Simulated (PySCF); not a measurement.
What does the PBE0-D3(BJ)/def2-SVP structure of `C[C+](C)CF` look like in three dimensions? (Charge +1.)

Z-matrix in Å and degrees, rows numbered from 1:
```
C 
C   1  1.4539
C   2  1.4462  1  122.48
C   2  1.4630  1  119.09  3   179.76
F   4  1.3402  2  113.61  1  -179.20
H   1  1.1073  2  108.88  3    53.04
H   1  1.1094  2  107.67  3   -58.29
H   1  1.0971  2  115.00  3   178.32
H   3  1.0952  2  115.10  1    -0.43
H   3  1.1104  2  108.04  1  -126.20
H   3  1.1105  2  108.04  1   125.34
H   4  1.1135  2  107.77  1   -55.23
H   4  1.1139  2  107.39  1    57.14
```

Of the pairs four or more bonds apart, F5···H11 is among the closest relative to their van der Waals radii: 2.54 Å, 95 % of the sum of Bondi's values. The 5 heavy atoms lie in one plane (0.004 Å rms). C2 (formal carbocation centre) is planar (angles 122.5°, 119.1° and 118.4°, sum 360.0°, 0.00 Å off the plane of its three neighbours).

Theory: PBE0-D3(BJ)/def2-SVP geometry optimisation, gas phase in PySCF.

Point group: near Cs, missed by 0.09 Å at most; the miss may be what the optimiser left on a soft mode. No frequency check. Torsions: C1–C2–C4–F5 -179°.

One conformer stands for the species.

The PBE0-D3(BJ)/def2-SVP geometry optimisation behind this (13 atoms in its input) took 15 s of wall time on one thread (processor not recorded).
